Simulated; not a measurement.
Job for the program: R-CCSD(T)/aug-cc-pVDZ on CH2O (SMILES C=O) with ghost functions, monomers drawn apart or pushed together.

Input:
```yaml
crystal:
  periodic: [false, false, false]
  atoms:
    - {symbol: C, position_ang: [-0.33213211, -0.10086546, -0.01567939]}
    - {symbol: O, position_ang: [0.64597051, -0.71396437, 0.31739458]}
    - {symbol: H, position_ang: [-0.54541780, 0.11585582, -1.07976486]}
    - {symbol: H, position_ang: [-1.06458301, 0.27577816, 0.71961310]}
basis:
  gaussian:
    orbitals: aug-cc-pVDZ
    ghost_atoms:
      - {symbol: F, position_ang: [-0.14391465, 0.79236349, 3.61032907]}
      - {symbol: C, position_ang: [-0.06793684, -0.55825755, 3.80312040]}
      - {symbol: F, position_ang: [-1.27650254, -1.09934655, 3.46630579]}
      - {symbol: H, position_ang: [0.11239563, -0.74676129, 4.86228124]}
      - {symbol: H, position_ang: [0.68996860, -0.96105069, 3.13400674]}
magnetization: {spin_polarized: false}
correlation: {method: ccsd_t, electrons: outside_noble_gas}
scf: {lower_state_search: off}
```

Question: Give the final energy of this run.

Answer: -114.2449 hartree (reference determinant -113.8856, T1 diagnostic 0.016).

Question: How many basis functions does it have, and what does it roughly cost on one machine?

Answer: 151 functions; about 15 core-seconds (a rough figure).
